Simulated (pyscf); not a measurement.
PySCF, gas phase, ωB97X-D3(BJ)/def2-SVP geometries.

Problem. Estimate by transition-state theory the rate constant of H₃C–CH₂–N(CH₂–CH₃)–Ti(NH₂)(NH₂)–N(CH₂–CH₃)–CH₂–CH₃ + ammonia (NH₃) → H₃C–CH₂–N(CH₂–CH₃)–Ti(NH₂)(NH₂)–NH₂ + H₃C–CH₂–NH–CH₂–CH₃ (singlet surface; N–Ti, H–N broken, N–Ti, H–N formed) at 1200 K, with ωB97M-D3(BJ)/def2-TZVP energies (ideal gas, 1 atm, RRHO with modes under 100 cm⁻¹ raised to 100, one conformer, R ln 2 for chiral ones without a mode under 150 cm⁻¹; no tunnelling).

Solution. The electronic barrier is 9.3 kcal/mol and the thermal terms add +47.2, so ΔG‡ = 56.6 kcal/mol. With k_BT/h = 2.50e+13 s⁻¹ and RT = 2.385 kcal/mol, and a volume of 1.64e-19 cm³ per molecule at 1 atm, k = 2.1e-16 cm³ molecule⁻¹ s⁻¹. Wigner's tunnelling factor for 1243i cm⁻¹ would be 1.09. A shift of 1 kcal/mol in the barrier changes k by a factor 1.5. On the reactant side the descent ends in an adduct with a N–Ti contact, 11.9 kcal/mol under the separated species and 21.0 kcal/mol under the saddle at ωB97X-D3(BJ)/def2-TZVP. On the product side the descent ends in an adduct with a N–Ti contact (not fully relaxed), 9.0 kcal/mol under the separated species and 15.9 kcal/mol under the saddle at ωB97X-D3(BJ)/def2-TZVP. What is counted as formed (N–Ti) is already present as a longer contact in the reactant adduct; forming that adduct is a step of its own. What is counted as broken (N–Ti) persists as a longer contact in the product adduct; parting that adduct is a step of its own. H₃C–CH₂–NH–CH₂–CH₃ lies 6.7 kcal/mol over its isomer H₃C–CH(CH₃)–CH₂–NH₂ (electronic energy, ωB97M-D3(BJ)/def2-TZVP). One saddle was located; it need not be the lowest between these sides.
